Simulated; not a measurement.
## Energy profile

The step: C₂H₄ClF (FCCCl) → C₂H₃Cl (C=CCl) + HF; bonds formed: F1–H8; bonds broken: F1–C2, C5–H8 (atoms numbered as in the saddle structure below).

F1  (-1.671, -0.551, -0.138)
C2  (0.182, -0.602, -0.380)
H3  (0.139, -0.533, -1.459)
H4  (0.280, -1.591, 0.050)
C5  (0.403, 0.523, 0.417)
Cl6  (0.743, 2.059, -0.334)
H7  (0.840, 0.413, 1.401)
H8  (-0.915, 0.282, 0.443)
(Å)

Electronic energies by CCSD(T) at an estimated basis limit (MP2 extrapolated from triple and quadruple zeta, plus CCSD(T) − MP2 in triple zeta), on PBE0-D4/def2-TZVP structures; C2H4ClF, closed shell; no counterpoise correction. Basis: def2-TZVPP and def2-QZVPP; cores frozen in the correlated methods. Extrapolation: Hartree–Fock as exp(−7.88 √X), correlation as X^−2.97.

Question: Give the profile in kcal/mol, counted from the start structure. (An estimate is asked for; the value comes from the calculation.)

Answer: By the calculation:
```
                                                                                               point  kcal/mol
                                                                                     start structure      0.00
                                                                                              saddle     65.91
                                                                                       end structure      9.31
separated: HF (F1, H8; singlet) + C2H3Cl (linked as [CH2][CH][Cl]; C2, H3, H4, C5, Cl6, H7; singlet)     12.48
```

No T1 diagnostic of these runs exceeds 0.019.

For scale, one of the runs: CCSD(T)/def2-TZVPP, 191 basis functions, launched by `dft run in.yaml --threads 2 --pin off --events-out ev --progress --plain --max-ram 4352MiB`. Hardware: 2 CPU threads of an Arm Neoverse V2, shared host. Wall time 58 s; peak host memory 2.2 GiB.
